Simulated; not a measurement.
Compare A (`CC1=C(N)C1`) with its isomer B (`C=C=CCN`).

Calculated with an electronic-structure code (gas phase, PBE0-D4/def2-TZVP geometries, no zero-point term in ΔE). CCSD(T)/CBS adds triple-zeta CCSD(T) − MP2 to the extrapolated MP2 energy (def2 sets, frozen cores). Functionals use def2-TZVPP. B3LYP here is the variant with VWN-RPA as its local correlation; programs differ in this. One conformer a species, not always the lowest.

Task: Which is lower in electronic energy at CCSD(T)/CBS, and by how much? (Estimate.)

Result: the program gave: B, by 11.0 kcal/mol.

Task: Give E(B) − E(A) in kcal/mol with ωB97M-V, r2SCAN-D4, PBE0-D4, BLYP-D4, B2PLYP, B3LYP-D4, MP2/def2-TZVPP. (Estimate.)

Result: The calculation gave: ωB97M-V -9.3, r2SCAN-D4 -7.9, PBE0-D4 -5.3, BLYP-D4 -12.5, B2PLYP -10.3, B3LYP-D4 -11.1, MP2/def2-TZVPP -6.7. None reverses the order clearly.

Task: Does the order hold for the free energy at 298.15 K (harmonic terms from PBE0-D4)? (Best estimate.)

Result: the program gave: Yes: G(B) − G(A) = -11.2 kcal/mol, for one conformer each.

Largest T1 diagnostic: 0.011.

From r2SCAN to r2SCAN0 (25 % exact exchange), in def2-TZVPP and without D4, E(B) − E(A) moves by +1.4 kcal/mol. Leaving LDA and LC-ωPBE aside and taking each functional with its dispersion term where it has one, the values, not all of them listed here, spread over 7.3 kcal/mol, from BLYP-D4 to PBE-QIDH. LDA lies +3.6 kcal/mol from PBE without D4.

Wall-clock times of runs on species here (12 atoms): BLYP-D4/def2-TZVPP single point (2 runs), 1.6 to 2.1 s each; B3LYP-D4/def2-TZVPP single point (2 runs), 3.2 to 4.1 s each; wB97M-V/def2-TZVPP single point (2 runs), 8 to 11 s each; CCSD(T)/def2-TZVPP single point (2 runs), 2 to 2.6 min each. They ran on 4 threads of Arm Neoverse V1 or Arm Neoverse V2. The hosts were shared, and the program was a development build.
